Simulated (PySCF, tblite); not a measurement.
# C3H5F: deprotonation, NMR shifts, part 2 of 3

tblite 0.8.0 and PySCF 2.14.0. Atoms count from 0. Earlier steps stand in the parts before.

## (11) Single point (C3H4F−, [CH2-]/C=C\F, multiplicity 1): wB97X-D3(BJ)/ma-def2-TZVP

Geometry: PBE0-D3(BJ)/ma-def2-SVP.

What the job is given:

```
{"job": {"kind": "sp", "xc": "wB97X", "basis": "ma-def2-TZVP", "d3": "d3bj", "grid": 2}, "charge": -1, "multiplicity": 1}
C      1.420301     0.296405     0.407021
C      0.349611    -0.270399    -0.285920
C     -1.020833    -0.190455    -0.130722
F     -1.543899     0.444638     0.999389
H      1.266312     0.937431     1.280093
H      2.445868     0.150803     0.056037
H      0.606854    -0.891830    -1.159811
H     -1.735022    -0.901521    -0.554090
```

Output:

```text
coarse grid: 6824 points
cycle   1  E = -216.5870422086  dE =  3.541e-01  |g| = 5.657e-01  |ddm| = 2.065e+00
cycle   2  E = -216.6051411411  dE = -1.810e-02  |g| = 6.023e-01  |ddm| = 1.118e+00
cycle   3  E = -216.6648282965  dE = -5.969e-02  |g| = 5.659e-02  |ddm| = 4.289e-01
cycle   4  E = -216.6656344056  dE = -8.061e-04  |g| = 2.911e-02  |ddm| = 9.030e-02
cycle   5  E = -216.6659015475  dE = -2.671e-04  |g| = 8.276e-03  |ddm| = 6.504e-02
cycle   6  E = -216.6659377421  dE = -3.619e-05  |g| = 3.050e-03  |ddm| = 3.609e-02
cycle   7  E = -216.6659450108  dE = -7.269e-06  |g| = 1.528e-03  |ddm| = 1.963e-02
final grid: 66720 points
cycle   8  E = -216.6608160339  dE = -3.582e-05  |g| = 4.646e-03  |ddm| = 4.361e-02
cycle   9  E = -216.6608168417  dE = -8.077e-07  |g| = 4.443e-03  |ddm| = 1.292e-02
cycle  10  E = -216.6608196629  dE = -2.821e-06  |g| = 4.612e-04  |ddm| = 5.842e-03
cycle  11  E = -216.6608197679  dE = -1.050e-07  |g| = 2.288e-04  |ddm| = 5.915e-03
cycle  12  E = -216.6608198136  dE = -4.569e-08  |g| = 8.341e-05  |ddm| = 3.777e-03
cycle  13  E = -216.6608198389  dE = -2.530e-08  |g| = 4.752e-05  |ddm| = 4.283e-03
cycle  14  E = -216.6608198460  dE = -7.163e-09  |g| = 2.404e-05  |ddm| = 2.487e-03
converged SCF energy = -216.6608198460
```

It took 6.2 s on 1 thread of Arm Neoverse V2, shared host; peak memory 0.58 GiB.

## (12) Single point (C₃H₄F radical): wB97X-D3(BJ)/ma-def2-TZVP

Geometry: PBE0-D3(BJ)/ma-def2-SVP, that of another charge or spin state.

Settings changed since step 11:

```diff
@@ -1,2 +1,2 @@
-{"job": {"kind": "sp", "xc": "wB97X", "basis": "ma-def2-TZVP", "d3": "d3bj", "grid": 2}, "charge": -1, "multiplicity": 1}
+{"job": {"kind": "sp", "xc": "wB97X", "basis": "ma-def2-TZVP", "d3": "d3bj", "grid": 2}, "charge": 0, "multiplicity": 2}
 C      1.420301     0.296405     0.407021
```

Output:

```text
final grid: 66720 points
cycle   1  E = -216.6253123701  dE = -3.011e-02  |g| = 1.560e-01  |ddm| = 4.646e-01
cycle   2  E = -216.6335393876  dE = -8.227e-03  |g| = 9.761e-02  |ddm| = 1.787e-01
cycle   3  E = -216.6380657052  dE = -4.526e-03  |g| = 2.186e-02  |ddm| = 7.588e-02
cycle   4  E = -216.6384107488  dE = -3.450e-04  |g| = 1.134e-02  |ddm| = 1.903e-02
cycle   5  E = -216.6387291737  dE = -3.184e-04  |g| = 3.207e-03  |ddm| = 3.326e-02
cycle   6  E = -216.6387532454  dE = -2.407e-05  |g| = 1.409e-03  |ddm| = 7.794e-03
cycle   7  E = -216.6387557032  dE = -2.458e-06  |g| = 5.007e-04  |ddm| = 3.119e-03
cycle   8  E = -216.6387560355  dE = -3.323e-07  |g| = 1.398e-04  |ddm| = 1.296e-03
cycle   9  E = -216.6387560857  dE = -5.014e-08  |g| = 6.160e-05  |ddm| = 5.506e-04
cycle  10  E = -216.6387560970  dE = -1.137e-08  |g| = 4.395e-05  |ddm| = 1.767e-04
cycle  11  E = -216.6387561023  dE = -5.212e-09  |g| = 2.237e-05  |ddm| = 1.077e-04
converged SCF energy = -216.6387561023
```

Run time: 8.6 s. Hardware: 1 thread of Arm Neoverse V2, shared host; peak memory 0.61 GiB.

## (13) Single point (C3H5F): wB97X-D3(BJ)/ma-def2-TZVP in acetone

Geometry: PBE0-D3(BJ)/ma-def2-SVP.

What the job is given:

```
{"job": {"kind": "sp", "xc": "wB97X", "basis": "ma-def2-TZVP", "d3": "d3bj", "grid": 2, "solvent": "acetone"}, "charge": 0, "multiplicity": 1}
C      1.305112     0.336911     0.342542
C      0.330386    -0.068993    -0.470745
C     -1.100453    -0.221095    -0.081604
F     -1.315841     0.106590     1.237023
H      1.100033     0.592405     1.385275
H      2.334935     0.425094    -0.011317
H      0.547265    -0.322923    -1.515741
H     -1.742607     0.427964    -0.704461
H     -1.434193    -1.263789    -0.233281
```

Output:

```text
final grid: 72088 points
cycle   1  E = -217.2987639078  dE = -5.609e-04  |g| = 1.656e-02  |ddm| = 1.192e-01
cycle   2  E = -217.2988119916  dE = -4.808e-05  |g| = 1.491e-02  |ddm| = 3.750e-02
cycle   3  E = -217.2988475668  dE = -3.558e-05  |g| = 2.541e-03  |ddm| = 8.425e-03
cycle   4  E = -217.2988509677  dE = -3.401e-06  |g| = 1.061e-03  |ddm| = 7.877e-03
cycle   5  E = -217.2988514560  dE = -4.883e-07  |g| = 2.301e-04  |ddm| = 2.447e-03
cycle   6  E = -217.2988514883  dE = -3.235e-08  |g| = 1.165e-04  |ddm| = 4.513e-04
cycle   7  E = -217.2988514941  dE = -5.803e-09  |g| = 3.139e-05  |ddm| = 2.094e-04
converged SCF energy = -217.2988514941
```

It took 4.9 s on 1 thread of Arm Neoverse V2, shared host; peak memory 0.64 GiB.

## (14) Single point (C3H4F−, [CH2-]/C=C\F, multiplicity 1): wB97X-D3(BJ)/ma-def2-TZVP in acetone

Geometry: PBE0-D3(BJ)/ma-def2-SVP.

What the job is given:

```
{"job": {"kind": "sp", "xc": "wB97X", "basis": "ma-def2-TZVP", "d3": "d3bj", "grid": 2, "solvent": "acetone"}, "charge": -1, "multiplicity": 1}
C      1.420301     0.296405     0.407021
C      0.349611    -0.270399    -0.285920
C     -1.020833    -0.190455    -0.130722
F     -1.543899     0.444638     0.999389
H      1.266312     0.937431     1.280093
H      2.445868     0.150803     0.056037
H      0.606854    -0.891830    -1.159811
H     -1.735022    -0.901521    -0.554090
```

Output:

```text
final grid: 66720 points
cycle   1  E = -216.7510144451  dE = -2.122e-03  |g| = 2.963e-02  |ddm| = 5.671e-01
cycle   2  E = -216.7512810147  dE = -2.666e-04  |g| = 1.782e-02  |ddm| = 1.695e-01
cycle   3  E = -216.7513738361  dE = -9.282e-05  |g| = 3.784e-03  |ddm| = 4.144e-02
cycle   4  E = -216.7513847963  dE = -1.096e-05  |g| = 1.708e-03  |ddm| = 4.449e-02
cycle   5  E = -216.7513858411  dE = -1.045e-06  |g| = 3.424e-04  |ddm| = 8.319e-03
cycle   6  E = -216.7513859496  dE = -1.085e-07  |g| = 1.147e-04  |ddm| = 3.974e-03
cycle   7  E = -216.7513859766  dE = -2.692e-08  |g| = 5.130e-05  |ddm| = 2.448e-03
cycle   8  E = -216.7513859800  dE = -3.451e-09  |g| = 3.133e-05  |ddm| = 6.215e-04
converged SCF energy = -216.7513859800
```

It took 4.3 s on 1 thread of Arm Neoverse V2, shared host; peak memory 0.62 GiB.

## (15) Single point (C₃H₅F): wB97X-D3(BJ)/ma-def2-TZVP in 1,4-dioxane

Geometry: PBE0-D3(BJ)/ma-def2-SVP.

What the job is given:

```
{"job": {"kind": "sp", "xc": "wB97X", "basis": "ma-def2-TZVP", "d3": "d3bj", "grid": 2, "solvent": "1,4-dioxane"}, "charge": 0, "multiplicity": 1}
C      1.305112     0.336911     0.342542
C      0.330386    -0.068993    -0.470745
C     -1.100453    -0.221095    -0.081604
F     -1.315841     0.106590     1.237023
H      1.100033     0.592405     1.385275
H      2.334935     0.425094    -0.011317
H      0.547265    -0.322923    -1.515741
H     -1.742607     0.427964    -0.704461
H     -1.434193    -1.263789    -0.233281
```

Output:

```text
final grid: 72088 points
cycle   1  E = -217.2960765875  dE = -1.217e-04  |g| = 8.359e-03  |ddm| = 5.742e-02
cycle   2  E = -217.2960834784  dE = -6.891e-06  |g| = 8.203e-03  |ddm| = 1.463e-02
cycle   3  E = -217.2960938927  dE = -1.041e-05  |g| = 9.535e-04  |ddm| = 4.028e-03
cycle   4  E = -217.2960942853  dE = -3.926e-07  |g| = 4.196e-04  |ddm| = 2.481e-03
cycle   5  E = -217.2960943583  dE = -7.300e-08  |g| = 1.002e-04  |ddm| = 9.864e-04
cycle   6  E = -217.2960943627  dE = -4.363e-09  |g| = 4.100e-05  |ddm| = 1.899e-04
converged SCF energy = -217.2960943627
```

It took 4.3 s on 1 thread of Arm Neoverse V2, shared host; peak memory 0.64 GiB.

## (16) Single point (C3H4F−, [CH2-]/C=C\F, multiplicity 1): wB97X-D3(BJ)/ma-def2-TZVP in 1,4-dioxane

Geometry: PBE0-D3(BJ)/ma-def2-SVP.

What the job is given:

```
{"job": {"kind": "sp", "xc": "wB97X", "basis": "ma-def2-TZVP", "d3": "d3bj", "grid": 2, "solvent": "1,4-dioxane"}, "charge": -1, "multiplicity": 1}
C      1.420301     0.296405     0.407021
C      0.349611    -0.270399    -0.285920
C     -1.020833    -0.190455    -0.130722
F     -1.543899     0.444638     0.999389
H      1.266312     0.937431     1.280093
H      2.445868     0.150803     0.056037
H      0.606854    -0.891830    -1.159811
H     -1.735022    -0.901521    -0.554090
```

Output:

```text
final grid: 66720 points
cycle   1  E = -216.7112794176  dE = -5.971e-04  |g| = 1.658e-02  |ddm| = 3.248e-01
cycle   2  E = -216.7113580425  dE = -7.862e-05  |g| = 1.039e-02  |ddm| = 8.958e-02
cycle   3  E = -216.7113902778  dE = -3.224e-05  |g| = 2.036e-03  |ddm| = 2.571e-02
cycle   4  E = -216.7113940715  dE = -3.794e-06  |g| = 9.946e-04  |ddm| = 2.626e-02
cycle   5  E = -216.7113944930  dE = -4.215e-07  |g| = 1.969e-04  |ddm| = 5.898e-03
cycle   6  E = -216.7113945387  dE = -4.564e-08  |g| = 6.920e-05  |ddm| = 2.717e-03
cycle   7  E = -216.7113945442  dE = -5.532e-09  |g| = 2.942e-05  |ddm| = 1.193e-03
converged SCF energy = -216.7113945442
```

It took 4 s on 1 thread of Arm Neoverse V2, shared host; peak memory 0.62 GiB.

## (17) Relaxing the molecule with GFN2-xTB

This step treats C₃H₄F−, `[CH-]=CCF`.

What the job is given:

```
{"job": {"kind": "relax", "xc": "GFN2-xTB", "basis": "xTB"}, "charge": -1, "multiplicity": 1}
C      1.321400     0.330800     0.337300
C      0.319700    -0.060300    -0.493800
C     -1.083000    -0.228700    -0.078400
F     -1.318300     0.121200     1.216400
H      2.331700     0.421300     0.000000
H      0.536300    -0.324600    -1.524500
H     -1.742200     0.433800    -0.715500
H     -1.422700    -1.254800    -0.228300
```

Output:

```text
step      E/eV     max force
  0    -360.10599    3.584
  1    -360.33496    2.753
  2    -360.42690    0.582
  3    -360.44561    0.327
  4    -360.45213    0.169
  5    -360.45492    0.152
  6    -360.45645    0.130
  7    -360.45867    0.186
  8    -360.46126    0.186
  9    -360.46369    0.123
 10    -360.46531    0.112
 11    -360.46621    0.099
 12    -360.46672    0.066
 13    -360.46710    0.057
 14    -360.46743    0.049
 15    -360.46763    0.034
 16    -360.46770    0.018
 17    -360.46772    0.012
 18    -360.46773    0.010
```

Along the way:

```
step  energy from step 0 (eV)  largest force (eV/Å)
   0                   0.0000                3.5841
   1                  -0.2290                2.7528
   2                  -0.3209                0.5823
   3                  -0.3396                0.3271
   4                  -0.3461                0.1685
   5                  -0.3489                0.1519
   6                  -0.3505                0.1298
   7                  -0.3527                0.1865
   8                  -0.3553                0.1857
   9                  -0.3577                0.1230
  10                  -0.3593                0.1116
  11                  -0.3602                0.0986
  12                  -0.3607                0.0665
  13                  -0.3611                0.0567
  14                  -0.3614                0.0495
  15                  -0.3616                0.0340
  16                  -0.3617                0.0184
  17                  -0.3617                0.0124
  18                  -0.3617                0.0097
```

Distances of close pairs at the start and the end, largest changes first:

```
 bond  before (Å)  after (Å)  change (Å)
C0–H4       1.069      1.141      +0.072
C1–H5       1.086      1.144      +0.058
C1–C2       1.473      1.509      +0.036
C0–C1       1.359      1.329      -0.030
C2–F3       1.362      1.391      +0.029
C2–H6       1.131      1.109      -0.022
C2–H7       1.091      1.109      +0.018
```

The next job starts from the end point, and lists it.

## (18) Vibrational analysis with GFN2-xTB

What the job is given:

```
{"job": {"kind": "ir", "xc": "GFN2-xTB", "basis": "xTB"}, "charge": -1, "multiplicity": 1}
C      1.325623     0.357906     0.420533
C      0.395131    -0.045253    -0.439049
C     -1.063711    -0.211939    -0.091240
F     -1.414458     0.101505     1.217311
H      2.340795     0.398066    -0.098278
H      0.477285    -0.334937    -1.542330
H     -1.712554     0.431075    -0.720509
H     -1.405391    -1.257839    -0.233154
```

Output:

```text
mode    cm-1     km/mol
  1     -30.8      0.11
  2     226.0      3.02
  3     556.5      1.84
  4     589.5     27.56
  5     874.3     47.30
  6     952.8      7.33
  7    1006.1      0.06
  8    1011.5     69.24
  9    1107.1     31.78
 10    1228.6     13.36
 11    1309.6      1.95
 12    1339.9     93.64
 13    1468.9      7.84
 14    1549.8     99.63
 15    2193.6    788.00
 16    2430.2    901.76
 17    2710.5    220.47
 18    2771.0    216.64
ZPE 139.705  H(298)-E 154.852  G(298)-E 67.886 kJ/mol  S 291.68 J/(mol K)
```

The strongest bands and the atoms that carry them (share of the mass-weighted mode):

```
cm⁻¹  km/mol                               atoms
 874    47.3           C2 47 %, F3 16 %, C1 15 %
1012    69.2           C2 45 %, F3 20 %, H4 17 %
1340    93.6  H6 29 %, H7 29 %, H5 18 %, C2 17 %
1550    99.6                    C1 54 %, C0 31 %
2194   788.0                    H5 83 %, H4 11 %
2430   901.8                    H4 81 %, H5 11 %
2710   220.5                    H7 47 %, H6 44 %
2771   216.6                    H6 50 %, H7 46 %
```

## (19) Relaxing the molecule at PBE0-D3(BJ)/ma-def2-SVP

This step treats C₃H₄F−, `[CH-]=CCF`.

Settings changed since step 18:

```diff
@@ -1,2 +1,2 @@
-{"job": {"kind": "ir", "xc": "GFN2-xTB", "basis": "xTB"}, "charge": -1, "multiplicity": 1}
+{"job": {"xc": "PBE0", "basis": "ma-def2-SVP", "d3": "d3bj", "grid": 1, "kind": "geom"}, "charge": -1, "multiplicity": 1}
 C      1.325623     0.357906     0.420533
```

Output:

```text
step   0  E = -216.08535331  max force = 0.029944
step   1  E = -216.08662148  max force = 0.007965
step   2  E = -216.08641520  max force = 0.006134
step   3  E = -216.08701209  max force = 0.002561
step   4  E = -216.08693894  max force = 0.003016
step   5  E = -216.08717285  max force = 0.000319
step   6  E = -216.08717890  max force = 0.000131
optimisation converged
```

Wall time 12 s (1 thread of Arm Neoverse V2, shared host).

Along the way: (the energy doesn't fall at every step)

```
step  energy from step 0 (eV)  largest force component (eV/Å)
   0                   0.0000                          1.5398
   1                  -0.0345                          0.4096
   2                  -0.0289                          0.3154
   3                  -0.0451                          0.1317
   4                  -0.0431                          0.1551
   5                  -0.0495                          0.0164
   6                  -0.0497                          0.0067
```

Close pairs (by a distance rule), those that changed most:

```
 bond  before (Å)  after (Å)  change (Å)
C0–H4       1.141      1.118      -0.023
C0–C1       1.329      1.350      +0.021
C1–H5       1.144      1.124      -0.019
C2–H6       1.109      1.112      +0.003
C1–C2       1.509      1.507      -0.002
C2–F3       1.391      1.389      -0.002
C2–H7       1.109      1.111      +0.002
```

The end geometry stands in the next job.

```
                         at the end point                 value
  point group (found at 0.08 Å tolerance)                    C1
rotational constants (GHz, main isotopes)  19.725, 5.549, 4.464
```

## (20) Harmonic vibrations (C3H4F−, [CH-]=CCF, multiplicity 1): PBE0-D3(BJ)/ma-def2-SVP

What the job is given:

```
{"job": {"xc": "PBE0", "basis": "ma-def2-SVP", "d3": "d3bj", "grid": 2, "kind": "hessian"}, "charge": -1, "multiplicity": 1}
C      1.379147     0.322703     0.409363
C      0.390056    -0.192784    -0.351586
C     -1.093100    -0.025655    -0.146878
F     -1.476443     0.495101     1.081967
H      2.353183     0.008848    -0.040016
H      0.535982    -0.816455    -1.275752
H     -1.532249     0.647689    -0.915067
H     -1.611265    -1.003114    -0.248322
```

Output:

```text
coarse grid: 6824 points
cycle   1  E = -215.9374583112  dE =  2.641e-01  |g| = 6.249e-01  |ddm| = 2.952e+00
cycle   2  E = -214.8437251635  dE =  1.094e+00  |g| = 1.513e+00  |ddm| = 9.459e+01
cycle   3  E = -216.0143253909  dE = -1.171e+00  |g| = 3.531e-01  |ddm| = 9.449e+01
cycle   4  E = -216.0511519266  dE = -3.683e-02  |g| = 1.131e-01  |ddm| = 5.743e-01
cycle   5  E = -216.0551866628  dE = -4.035e-03  |g| = 4.377e-02  |ddm| = 4.235e-01
cycle   6  E = -216.0556267731  dE = -4.401e-04  |g| = 1.939e-02  |ddm| = 1.176e-01
cycle   7  E = -216.0557177598  dE = -9.099e-05  |g| = 2.649e-03  |ddm| = 4.918e-02
cycle   8  E = -216.0557195897  dE = -1.830e-06  |g| = 4.391e-04  |ddm| = 1.988e-02
final grid: 66720 points
cycle   9  E = -216.0871635154  dE = -9.826e-06  |g| = 6.707e-03  |ddm| = 2.767e-02
cycle  10  E = -216.0871531777  dE =  1.034e-05  |g| = 9.488e-03  |ddm| = 2.674e-02
cycle  11  E = -216.0871754850  dE = -2.231e-05  |g| = 6.146e-04  |ddm| = 1.419e-02
cycle  12  E = -216.0871755621  dE = -7.712e-08  |g| = 1.619e-04  |ddm| = 1.049e-03
cycle  13  E = -216.0871755671  dE = -4.948e-09  |g| = 7.160e-05  |ddm| = 3.385e-04
cycle  14  E = -216.0871755683  dE = -1.232e-09  |g| = 2.545e-05  |ddm| = 1.777e-04
cycle  15  E = -216.0871755685  dE = -1.756e-10  |g| = 6.641e-06  |ddm| = 9.442e-05
cycle  16  E = -216.0871755685  dE = -1.080e-11  |g| = 1.614e-06  |ddm| = 2.470e-05
converged SCF energy = -216.0871755685

mode    cm-1
  1     -87.0
  2     258.0
  3     559.2
  4     648.9
  5     893.2
  6     986.3
  7    1015.7
  8    1035.9
  9    1127.8
 10    1247.2
 11    1283.7
 12    1378.9
 13    1465.1
 14    1596.4
 15    2798.4
 16    2920.7
 17    2957.8
 18    2989.7
ZPE 151.028  H(298)-E 165.618  G(298)-E 80.060 kJ/mol  S 286.96 J/(mol K)
```

Wall time 55 s (1 thread of Arm Neoverse V2, shared host); peak memory 1.3 GiB.

Zero-point energy 151.03 kJ/mol (xTB gave 139.71). The log holds an imaginary mode, so this geometry is no minimum and the value is not that of one.

## (21) Geometry optimisation at PBE0-D3(BJ)/ma-def2-SVP

This step treats C₃H₄F−, `[CH-]=CCF`.

What the job is given:

```
{"job": {"xc": "PBE0", "basis": "ma-def2-SVP", "d3": "d3bj", "grid": 1, "kind": "geom"}, "charge": -1, "multiplicity": 1}
C      1.378489     0.293315     0.430972
C      0.389472    -0.161378    -0.370238
C     -1.095727    -0.054139    -0.134725
F     -1.473196     0.511193     1.074965
H      2.352077     0.042913    -0.063614
H      0.533206    -0.691616    -1.358864
H     -1.580914     0.557516    -0.930892
H     -1.573855    -1.060061    -0.173705
```

Output:

```text
step   0  E = -216.08709375  max force = 0.002931
step   1  E = -216.07117891  max force = 0.082356
step   2  E = -216.08363229  max force = 0.031620
step   3  E = -216.08641306  max force = 0.012970
step   4  E = -216.08697630  max force = 0.005978
step   5  E = -216.08711102  max force = 0.002205
step   6  E = -216.08712574  max force = 0.001312
step   7  E = -216.08713759  max force = 0.000366
optimisation converged
```

It took 13 s on 1 thread of Arm Neoverse V2, shared host.

Along the way: (the energy doesn't fall at every step)

```
step  energy from step 0 (eV)  largest force component (eV/Å)
   0                   0.0000                          0.1507
   1                   0.4331                          4.2349
   2                   0.0942                          1.6260
   3                   0.0185                          0.6669
   4                   0.0032                          0.3074
   5                  -0.0005                          0.1134
   6                  -0.0009                          0.0675
   7                  -0.0012                          0.0188
```

Distances of close pairs at the start and the end, largest changes first:

```
 bond  before (Å)  after (Å)  change (Å)
C1–H5       1.131      1.126      -0.005
C2–H6       1.115      1.112      -0.003
C2–H7       1.114      1.112      -0.003
C0–H4       1.120      1.118      -0.002
C0–C1       1.352      1.350      -0.002
C1–C2       1.508      1.506      -0.001
C2–F3       1.388      1.388      -0.000
```

The next job starts from the end point, and lists it.

```
                         at the end point                 value
rotational constants (GHz, main isotopes)  19.681, 5.569, 4.464
```

## (22) Harmonic vibrations (C3H4F−, [CH-]=CCF, multiplicity 1): PBE0-D3(BJ)/ma-def2-SVP

What the job is given:

```
{"job": {"xc": "PBE0", "basis": "ma-def2-SVP", "d3": "d3bj", "grid": 2, "kind": "hessian"}, "charge": -1, "multiplicity": 1}
C      1.383049     0.280978     0.419908
C      0.386954    -0.152285    -0.381132
C     -1.094337    -0.061808    -0.123078
F     -1.461960     0.477774     1.101289
H      2.351875     0.051744    -0.088732
H      0.520979    -0.649734    -1.381873
H     -1.593350     0.559141    -0.898966
H     -1.563696    -1.068244    -0.173603
```

Output:

```text
coarse grid: 6824 points
cycle   1  E = -215.9366813369  dE =  2.661e-01  |g| = 6.269e-01  |ddm| = 2.954e+00
cycle   2  E = -214.8304630583  dE =  1.106e+00  |g| = 1.515e+00  |ddm| = 9.680e+01
cycle   3  E = -216.0136670605  dE = -1.183e+00  |g| = 3.551e-01  |ddm| = 9.669e+01
cycle   4  E = -216.0508903980  dE = -3.722e-02  |g| = 1.155e-01  |ddm| = 5.664e-01
cycle   5  E = -216.0551392885  dE = -4.249e-03  |g| = 4.506e-02  |ddm| = 4.263e-01
cycle   6  E = -216.0556114422  dE = -4.722e-04  |g| = 1.958e-02  |ddm| = 1.197e-01
cycle   7  E = -216.0557046080  dE = -9.317e-05  |g| = 2.730e-03  |ddm| = 4.991e-02
cycle   8  E = -216.0557065478  dE = -1.940e-06  |g| = 4.374e-04  |ddm| = 1.997e-02
final grid: 66720 points
cycle   9  E = -216.0871273171  dE = -9.309e-06  |g| = 6.738e-03  |ddm| = 2.597e-02
cycle  10  E = -216.0871168443  dE =  1.047e-05  |g| = 9.550e-03  |ddm| = 2.682e-02
cycle  11  E = -216.0871393555  dE = -2.251e-05  |g| = 6.005e-04  |ddm| = 1.419e-02
cycle  12  E = -216.0871394297  dE = -7.415e-08  |g| = 1.587e-04  |ddm| = 1.049e-03
cycle  13  E = -216.0871394345  dE = -4.769e-09  |g| = 6.931e-05  |ddm| = 3.401e-04
cycle  14  E = -216.0871394356  dE = -1.150e-09  |g| = 2.531e-05  |ddm| = 1.803e-04
cycle  15  E = -216.0871394358  dE = -1.756e-10  |g| = 6.624e-06  |ddm| = 9.568e-05
cycle  16  E = -216.0871394358  dE = -9.777e-12  |g| = 1.606e-06  |ddm| = 2.540e-05
converged SCF energy = -216.0871394358

mode    cm-1
  1     -26.2
  2     257.0
  3     563.6
  4     650.0
  5     890.7
  6     990.7
  7    1017.1
  8    1035.7
  9    1127.0
 10    1248.5
 11    1282.0
 12    1378.6
 13    1464.8
 14    1600.0
 15    2789.0
 16    2917.2
 17    2954.8
 18    2983.6
ZPE 150.590  H(298)-E 165.505  G(298)-E 78.790 kJ/mol  S 290.84 J/(mol K)
```

It took 51 s on 1 thread of Arm Neoverse V2, shared host; peak memory 1.4 GiB.

Zero-point energy 150.59 kJ/mol (xTB gave 139.71). The log holds an imaginary mode, so this geometry is no minimum and the value is not that of one.

(Part 2 of 3 ends here.)
